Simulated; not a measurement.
Eight cases of atomisation energy of first-row species (electronic energies, kcal/mol), geometries: B3LYP-D3(BJ)/def2-TZVP. Functionals by the program in def2-TZVPD; columns hold the difference against the high level (AFQMC by cisd_afqmc): A = CCSD(T)/CBS(cc-pVQZ,cc-pV5Z) + [CCSDT(Q) - CCSD(T)]/cc-pVDZ + core + X2C; B = CCSD(T)/CBS(cc-pVQZ,cc-pV5Z) + [CCSDT(Q) - CCSD(T)]/cc-pVTZ + core + X2C; C = CCSD(T)/CBS(cc-pVQZ,cc-pV5Z) + [FCI - CCSD(T)]/cc-pV5Z + core + X2C; D = CCSD(T)/CBS(cc-pVTZ,cc-pVQZ) + [CCSDT(Q) - CCSD(T)]/cc-pVDZ + core + X2C. The cases were drawn at random from those of this class that have a high level and all functionals, leaving out states under which another spin lies or may lie. Left out are anions, K, Ca, elements past Kr, ionisation of Li, Na and Mg, pi-pi* triplets of linear molecules and other triplets made from a closed-shell parent. Runs that doubt their state, and full CI more than 15 mEh from coupled cluster, are set aside; a case stays where another high level and all functionals remain. AFQMC serves as high level only in triple zeta or larger, with a steady walk, a bar under 0.8 kcal/mol and agreement with other high levels or trials where they ran; where none ran, an unstable determinant or (outside 3d species) a high T1 diagnostic also bars it, so strongly correlated cases are thinned. No case was kept or dropped by the size of a functional's miss. Each difference is the functional minus the high level; affinities count positive where energy is released, gaps as the second state minus the first. UHF or UKS for unpaired electrons; spin-orbit terms are left out. CBS(X,Y): correlation extrapolated as X^-3, Hartree-Fock from the larger set (Q,5: extrapolated as (X+1)exp(-9√X)). A bracket is a step between two methods taken in the basis named. Functionals run without relativity, which enters their misses. Double hybrids freeze cores in their MP2 part. 'core' is core correlation in cc-pwCVTZ, 'X2C' scalar relativity in cc-pVTZ-DK, both at CCSD(T). Full CI freezes restricted core orbitals, also for open shells; the composite that ends in it estimates full CI at the basis-set limit. For partners of very few electrons the exact lower level stands in for a higher one. The restricted determinant of HB ([BH], singlet) is unstable towards broken spin symmetry in at least one set run. The UHF reference of CNO (N#C[O], doublet) is spin-contaminated (<S^2> up to 0.10 over the pure value in the sets run). The UHF reference of C2H2N ([C-]#[N+][CH2], doublet) is spin-contaminated (<S^2> up to 0.08 over the pure value in the sets run). The UHF reference of C2H2F ([CH]=CF, doublet) is spin-contaminated (<S^2> up to 0.18 over the pure value in the sets run).

```json
[
 {"case": "C3H6O (SMILES CCC=O)", "level": "D", "value": "973.8", "PBE": "18.4", "B2PLYP": "-12.9", "B3LYP": "-7.4"},
 {"case": "BH (λ1-borane, SMILES [BH])", "level": "C", "value": "85.0", "PBE": "-3.9", "B2PLYP": "-2.6", "B3LYP": "-1.2"},
 {"case": "NCO (SMILES N#C[O], doublet)", "level": "B", "value": "317.6", "PBE": "31.9", "B2PLYP": "1.6", "B3LYP": "5.4"},
 {"case": "C3H4 (propa-1,2-diene, SMILES C=C=C)", "level": "A", "value": "703.9", "PBE": "19.5", "B2PLYP": "-6.2", "B3LYP": "-0.2"},
 {"case": "CH2O2 (SMILES C(O)=O)", "level": "A", "value": "502.3", "PBE": "18.9", "B2PLYP": "-6.7", "B3LYP": "-4.9"},
 {"case": "C3H7 (SMILES [CH](C)C, doublet)", "level": "D", "value": "902.3", "PBE": "11.4", "B2PLYP": "-11.2", "B3LYP": "-2.7"},
 {"case": "C2H2N (SMILES [CH2][N+]#[C-], doublet)", "level": "A", "value": "488.2", "PBE": "25.0", "B2PLYP": "-1.1", "B3LYP": "4.6"},
 {"case": "C2H2F (SMILES [CH]=CF, doublet)", "level": "A", "value": "451.8", "PBE": "19.8", "B2PLYP": "-4.3", "B3LYP": "-0.3"}
]
```

Over these rows, PBE: mean +17.6, mean absolute 18.6, median absolute 19.2, largest +31.9; B2PLYP: mean -5.4, mean absolute 5.8, median absolute 5.2, largest -12.9; B3LYP: mean -0.8, mean absolute 3.3, median absolute 3.6, largest -7.4 kcal/mol. PBE lies above in 7 and below in 1 of the eight.
